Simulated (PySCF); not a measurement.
A molecule has these computed properties:

```
Quantity                                                                                             Value
----------------------------------------------------------------------------------------------  ----------
highest occupied level (r2SCAN/def2-TZVPD, PySCF; gas phase, geometry B3LYP-D3(BJ)/def2-TZVPD)    -4.97 eV
dipole moment (PBE/def2-TZVPD, PySCF; gas phase, geometry B3LYP-D3(BJ)/def2-TZVPD)                  4.39 D
mean static polarisability (PBE/def2-TZVPD, PySCF; gas phase, geometry r2SCAN-D4/def2-TZVPD)    20.6 bohr³
dipole moment (CAM-B3LYP/def2-TZVPD, PySCF; gas phase, geometry r2SCAN-D4/def2-TZVPD)               4.50 D
highest occupied level (CAM-B3LYP/def2-TZVPD, PySCF; gas phase, geometry r2SCAN-D4/def2-TZVPD)    -7.85 eV
orbital gap (CAM-B3LYP/def2-TZVPD, PySCF; gas phase, geometry r2SCAN-D4/def2-TZVPD)                7.29 eV
dipole moment (r2SCAN/def2-TZVPD, PySCF; gas phase, geometry B3LYP-D3(BJ)/def2-TZVPD)               4.53 D
orbital gap (PBE/def2-TZVPD, PySCF; gas phase, geometry r2SCAN-D4/def2-TZVPD)                      3.37 eV
highest occupied level (PBE/def2-TZVPD, PySCF; gas phase, geometry B3LYP-D3(BJ)/def2-TZVPD)       -4.79 eV
```

Q: Which substance is it?
(A) HLiO (SMILES [Li][OH])
(B) H4O2Si (SMILES O[SiH2]O)
(C) FLi (SMILES [Li][F])
(D) Cl2OTa+ (SMILES [O]=[Ta+]([Cl])[Cl])

A: A, HLiO (SMILES [Li][OH]). The others differ: H4O2Si (SMILES O[SiH2]O) has orbital gap 6.57 eV (PBE/def2-TZVPD, PySCF; gas phase, geometry r2SCAN-D4/def2-TZVP) and highest occupied level -7.45 eV (PBE/def2-TZVPD, PySCF; gas phase, geometry r2SCAN-D4/def2-TZVP); FLi (SMILES [Li][F]) has mean static polarisability 11.3 bohr³ (PBE/def2-TZVPD, PySCF; gas phase, geometry PBE0-D3(BJ)/def2-TZVPD) and dipole moment 6.13 D (PBE/def2-TZVPD, PySCF; gas phase, geometry PBE0-D3(BJ)/def2-TZVPD); Cl2OTa+ (SMILES [O]=[Ta+]([Cl])[Cl]) has mean static polarisability 61.9 bohr³ (PBE/def2-TZVPD, PySCF; gas phase, geometry PBE0-D3(BJ)/def2-SVP) and highest occupied level -13.56 eV (PBE/def2-TZVPD, PySCF; gas phase, geometry PBE0-D3(BJ)/def2-SVP).
